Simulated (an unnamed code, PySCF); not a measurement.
This unnamed-code input computes a r2SCAN/def2-TZVPD energy:

Unnamed-code input:
```yaml
crystal:
  periodic: [false, false, false]
  atoms:
    - {symbol: C, position_ang: [-0.55605097, 0.18033122, 0.03102555]}
    - {symbol: N, position_ang: [0.60071743, -0.32134114, -0.04481058]}
    - {symbol: H, position_ang: [-1.42101256, -0.48252082, -0.00491200]}
    - {symbol: H, position_ang: [-0.76996694, 1.24934935, 0.13218350]}
    - {symbol: H, position_ang: [1.32226330, 0.40057215, 0.00024922]}
basis:
  gaussian:
    orbitals: def2-TZVPD
hamiltonian:
  xc: {name: r2SCAN}
output: {forces: true}
```

### Question
Write an input for the same energy in PySCF and say what it gives.

### Answer

```python
from pyscf import gto, scf, dft

mol = gto.M(
    atom='''
    C    -0.55605097    0.18033122    0.03102555
    N     0.60071743   -0.32134114   -0.04481058
    H    -1.42101256   -0.48252082   -0.00491200
    H    -0.76996694    1.24934935    0.13218350
    H     1.32226330    0.40057215    0.00024922
    ''',
    basis='def2-tzvpd',
    charge=0,
    spin=0,
    verbose=4,
)

mf = dft.RKS(mol, xc='r2scan').density_fit(auxbasis='def2-universal-jkfit')
mf.grids.level = 4
mf.conv_tol = 1e-9
mf.max_cycle = 100
mf.max_memory = 1500
mf.kernel()
if not mf.converged:
    mf = mf.newton()
    mf.kernel(mf.make_rdm1())
mf.analyze()
```
It gives -94.60752 Eh, and the unnamed code -94.60748 Eh, a difference of 0.04 mEh, from the treatment of integrals and grids.
